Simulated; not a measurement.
**singlet CH2F+ at 6 levels**

Aim: a comparison of 6 runs (BLYP/STO-3G, r2SCAN/STO-3G, revPBE/STO-3G, MP2/STO-3G, CCSDT(Q)/STO-3G, CCSDTQ/STO-3G) of singlet CH2F+. 

Program for the calculation: unnamed code.

47 further runs of the same task are left out: 47 set aside as unsound or not needed.

### Step 1. Starting point

The species is CH2F+ (4 atoms), meant as a singlet with charge +1. As SMILES of the parent species, `[CH2]F`. The coordinates come from a PBE0-D4/def2-TZVP relaxation. That shape belongs to the parent species and isn't relaxed for this state.

Bond lengths: C1–F2 1.331 Å, C1–H3 1.082 Å, C1–H4 1.082 Å. Angles: F2–C1–H3 115.1°, F2–C1–H4 115.1°, H3–C1–H4 124.6°.

### Step 2. A single-point energy at BLYP/STO-3G (run 1)

The input, molecule.yaml:

```yaml
crystal:
  periodic: [false, false, false]
  atoms:
    - {symbol: C, position_ang: [-0.030100, -0.057600, -0.131100]}
    - {symbol: F, position_ang: [0.950000, 0.694000, 0.364600]}
    - {symbol: H, position_ang: [-0.946900, 0.472300, -0.352500]}
    - {symbol: H, position_ang: [0.027000, -1.108700, 0.119000]}
basis:
  gaussian:
    orbitals: STO-3G
total_charge: 1
hamiltonian:
  xc: {name: BLYP}
accuracy: high
```

Launch:

```bash
dft run molecule.yaml --threads 1 --pin off --max-ram 2610MiB --events-out events.jsonl --progress --plain --runs-dir runs
```

The program printed:

```text
Warning: RAYON_NUM_THREADS=1 ignored (pool sized by the plan → 1); use --threads N
Functional definition: BLYP
  name "BLYP"
  parameter beta = 0.0042
  parameter a = 0.04918
  parameter b = 0.132
  parameter c = 0.2533
  parameter d = 0.349
  exchange = b88_x(beta = beta)
  correlation = lyp_c(a = a, b = b, c = c, d = d)
186 factors; integrals over basis functions are off by at most 1.3e-8 eV
mean field evaluation 1: about -3719.8709 eV, gradient 2.9e1 eV
mean field evaluation 2: about -3681.9874 eV, gradient 1.1e2 eV
mean field evaluation 4: about -3723.0850 eV, gradient 1.3e0 eV
mean field evaluation 8: about -3723.0325 eV, gradient 3.0e-2 eV
mean field evaluation 16: about -3723.0325 eV, gradient 2.5e-7 eV
mean field -3723.03250614 eV, -136.8189210384 hartree, gradient 1.4e-8 eV, S^2 0.000000; 0 other end points of the search recorded, 0 dependent functions left out
reference -3723.03253434 eV, -136.8189220748 hartree; 8, 8 occupied and 4, 4 virtual orbitals, 186 factors
Total energy: -3723.03253434 eV, -136.8189220748 hartree
```

It took 0.44 s on 1 thread of Arm Neoverse V2, shared host.

### Step 3. The energy at r2SCAN/STO-3G (run 2)

The input, input.yaml:

```yaml
crystal:
  periodic: [false, false, false]
  atoms:
    - symbol: C
      position_ang: [-0.030100, -0.057600, -0.131100]
    - symbol: F
      position_ang: [0.950000, 0.694000, 0.364600]
    - symbol: H
      position_ang: [-0.946900, 0.472300, -0.352500]
    - symbol: H
      position_ang: [0.027000, -1.108700, 0.119000]
basis:
  gaussian:
    orbitals: STO-3G
total_charge: 1
hamiltonian:
  xc: {name: r2SCAN}
accuracy: high
```

Launch:

```bash
dft run input.yaml --threads 1 --pin off --max-ram 2610MiB --events-out events.jsonl --progress --plain --runs-dir runs
```

The program printed:

```text
Warning: RAYON_NUM_THREADS=1 ignored (pool sized by the plan → 1); use --threads N
Functional definition: r2SCAN
  name "r2SCAN"
  parameter k0 = 0.174
  parameter k1 = 0.065
  parameter a1 = 4.9479
  exchange = r2scan_x(k0 = k0, k1 = k1, a1 = a1)
  correlation = r2scan_c
186 factors; integrals over basis functions are off by at most 1.3e-8 eV
mean field evaluation 1: about -3719.8556 eV, gradient 2.9e1 eV
mean field evaluation 2: about -3688.0402 eV, gradient 1.1e2 eV
mean field evaluation 4: about -3722.9981 eV, gradient 6.7e-1 eV
mean field evaluation 8: about -3722.9394 eV, gradient 9.8e-3 eV
mean field evaluation 16: about -3722.9394 eV, gradient 1.3e-7 eV
mean field -3722.93943357 eV, -136.8155006846 hartree, gradient 2.8e-9 eV, S^2 0.000000; 0 other end points of the search recorded, 0 dependent functions left out
reference -3722.93943383 eV, -136.8155006943 hartree; 8, 8 occupied and 4, 4 virtual orbitals, 186 factors
Total energy: -3722.93943383 eV, -136.8155006943 hartree
```

Run time: 1.1 s. Hardware: 1 thread of Arm Neoverse V2, shared host; peak memory 0.11 GiB.

Run 3 isn't shown in full; the table further down has it.

### Step 4. The energy at MP2/STO-3G (run 4)

The input, in.yaml:

```yaml
crystal:
  periodic: [false, false, false]
  atoms:
    - {symbol: C, position_ang: [-0.030100, -0.057600, -0.131100]}
    - {symbol: F, position_ang: [0.950000, 0.694000, 0.364600]}
    - {symbol: H, position_ang: [-0.946900, 0.472300, -0.352500]}
    - {symbol: H, position_ang: [0.027000, -1.108700, 0.119000]}
basis:
  gaussian: {orbitals: STO-3G}
total_charge: 1
correlation: {method: mp2, frozen_orbitals: {C: 1, F: 1, H: 0}}
accuracy: high
```

Launch:

```bash
dft run in.yaml --threads 1 --pin off --max-ram 2610MiB --events-out events.jsonl --progress --plain --runs-dir runs
```

The program printed:

```text
Warning: RAYON_NUM_THREADS=1 ignored (pool sized by the plan → 1); use --threads N
Functional definition: HF
  name "HF"
  exchange = exact_x
  correlation = 0
186 factors; integrals over basis functions are off by at most 1.3e-8 eV
mean field evaluation 1: about -3703.3145 eV, gradient 3.3e1 eV
mean field evaluation 2: about -3703.3640 eV, gradient 3.3e1 eV
mean field evaluation 4: about -3707.6894 eV, gradient 1.8e0 eV
mean field evaluation 8: about -3707.7091 eV, gradient 7.4e-2 eV
mean field -3707.70914562 eV, -136.2557979261 hartree, gradient 1.5e-8 eV, S^2 0.000000; 0 other end points of the search recorded, 0 dependent functions left out
2 core orbitals not correlated: weight in the atoms' cores, before any rotation towards them, 1.000 or more for the frozen orbitals, at most 0.000 for the correlated occupied ones
reference -3707.70914562 eV, -136.2557979261 hartree; 6, 6 occupied and 4, 4 virtual orbitals, 186 factors
second order -2.51836689 eV of doubles, -0.00000000 eV of singles
Total energy: -3710.22751252 eV, -136.3483462024 hartree
```

Wall time 0.06 s (1 thread of Arm Neoverse V2, shared host).

Run 5 isn't shown in full; the table further down has it.

### Step 5. A single-point energy at CCSDTQ/STO-3G (run 6)

The input, run.yaml:

```yaml
basis:
  gaussian:
    orbitals: STO-3G
crystal:
  periodic: [false, false, false]
  atoms:
    - {symbol: C, position_ang: [-0.030100, -0.057600, -0.131100]}
    - {symbol: F, position_ang: [0.950000, 0.694000, 0.364600]}
    - {symbol: H, position_ang: [-0.946900, 0.472300, -0.352500]}
    - {symbol: H, position_ang: [0.027000, -1.108700, 0.119000]}
total_charge: 1
correlation:
  method: ccsdtq
  frozen_orbitals: {C: 1, F: 1, H: 0}
accuracy: high
scf:
  omitted_lower_state_checks: [cluster_reference, increment]
```

Launch:

```bash
dft run run.yaml --threads 1 --pin off --max-ram 2610MiB --events-out events.jsonl --progress --plain --runs-dir runs
```

The program printed, cut to the lines that bear on the results:

```text
Warning: RAYON_NUM_THREADS=1 ignored (pool sized by the plan → 1); use --threads N
[... 2 set-up lines as earlier in the session ...]
[...]
186 factors; integrals over basis functions are off by at most 1.3e-8 eV
[...]
mean field -3707.70914562 eV, -136.2557979261 hartree, gradient 1.5e-8 eV, S^2 0.000000; 0 other end points of the search recorded, 0 dependent functions left out
2 core orbitals not correlated: weight in the atoms' cores, before any rotation towards them, 1.000 or more for the frozen orbitals, at most 0.000 for the correlated occupied ones
reference -3707.70914562 eV, -136.2557979261 hartree; 6, 6 occupied and 4, 4 virtual orbitals, 186 factors
second order -2.51836689 eV of doubles, -0.00000000 eV of singles
cycle   1  -2.71808339 eV  change   -2.0e-1 eV  update   1.3e-1
[...]
cycle  26  -3.41099328 eV  change  -2.1e-11 eV  update  5.5e-10
Total energy: -3711.12013890 eV, -136.3811496170 hartree
Checks for a lower state left out: cluster_reference, increment
```

It took 1.3 s on 1 thread of Arm Neoverse V2, shared host.

### Step 6. The series

```csv
run,level,frozen core orbitals,energy (Eh),wall time
1,BLYP/STO-3G,–,-136.818922,0.44 s
2,r2SCAN/STO-3G,–,-136.815501,1.1 s
3,revPBE/STO-3G,–,-136.838100,0.44 s
4,MP2/STO-3G,2,-136.348346,0.06 s
5,CCSDT(Q)/STO-3G,2,-136.381449,0.12 s
6,CCSDTQ/STO-3G,2,-136.381150,1.3 s
```

### Step 7. Results

| quantity | value |
| --- | --- |
| run 6: total energy | -136.38115 Eh |
| run 6: correlation energy (2 core orbitals frozen) | -125.4 mEh |
| run 6: T1 diagnostic | 0.038 |

In words: Totals of different functionals can't be ranked against each other. In runs 1, 2, 3, 4, 5, 6 the basis is minimal, so the values are rough. All runs together took 3.5 s, the longest 1.3 s.
